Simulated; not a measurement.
# hcp Be: work function of the (11-20) face by level of theory

No measured value is used here.

| level (code) | value (eV) |
|---|---|
| LDA | 3.99 |
| PBE | 3.82 |
| PBEsol | 3.86 |
| r²SCAN | 3.78 |
| HSE06 | 3.94 |

Computed faces are unreconstructed. HSE06: exact exchange on metals is sensitive to the k mesh and can open a false gap. HSE06: the run warned that the count of filled bands differs between k points. Values are at the level's own relaxed cell; HSE06 at the r²SCAN cell. The program's density-functional and Hartree–Fock values are scalar-relativistic unless marked +SOC, with PAW data made under PBE.

The program is a quantum-chemistry and plane-wave code.
